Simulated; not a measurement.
## CH6N2O2, SMILES NC(N)(O)O: vertical energies of changing the electron count, step by step

With the program's Python interface.

Run as a notebook:

In [1]:
```python
import dft as az
```

In [2]:
```python
def energy(molecule, charge=0, unpaired=0):
    calc = molecule.calculation().basis(gaussian="def2-SVPD").correlation("MP2")
    if charge:
        calc = calc.charge(charge)
    if unpaired:
        calc = calc.spin("collinear", total=unpaired)
    report = calc.run(threads=1, backend="cpu").report
    if report["published_state_doubts"]:
        print("  doubts:", report["published_state_doubts"])
    return report["free_energy_ev"]
```

In [3]:
```python
GEOMETRY = """
N    -0.51580    1.09380   -0.11980
C     0.10880   -0.08930   -0.17020
N    -0.16630   -0.69360    1.05350
O     1.53620    0.13520   -0.31220
O    -0.39940   -0.86270   -1.20180
H    -0.72530    1.39210   -1.10980
H    -1.46740    0.90110    0.20950
H     0.67980   -1.32590    1.18950
H     0.06360    0.05380    1.78990
H     1.48940    1.04580   -0.58870
H    -0.53810   -1.70730   -0.71920
"""
```

In [4]:
```python
system = az.Crystal.molecule()
for line in GEOMETRY.strip().splitlines():
    symbol, *xyz = line.split()
    system = system.atom(symbol, [float(v) for v in xyz])
```

In [5]:
```python
# total-energy differences at one geometry
parent = energy(system, 0, 0)
cation = energy(system, 1, 1)
print(f"E(N)   = {parent:.5f} eV")
print(f"E(N-1) = {cation:.5f} eV  (1 unpaired)")
print(f"vertical ionisation energy {cation - parent:.3f} eV")
```
```text
E(N)   = -8181.23246 eV
E(N-1) = -8170.29436 eV  (1 unpaired)
vertical ionisation energy 10.938 eV
```

At this unrelaxed geometry removing an electron costs 10.94 eV.

Caveats:
- Total energies depend on the basis set; only differences at equal settings carry meaning.
- The geometry is a force-field or estimated start, not a minimum of this method, and the basis set is short of its limit. All parts are taken at fixed geometry, without zero-point energy. At an unrelaxed start these energies can be a whole eV from those at the minimum, and a small affinity can change sign.
- Timing: 30 s on 1 thread of Arm Neoverse V1, with other jobs on the host, peak memory 0.53 GiB.

(Lines on the test bed's own set-up are left out of the output.)
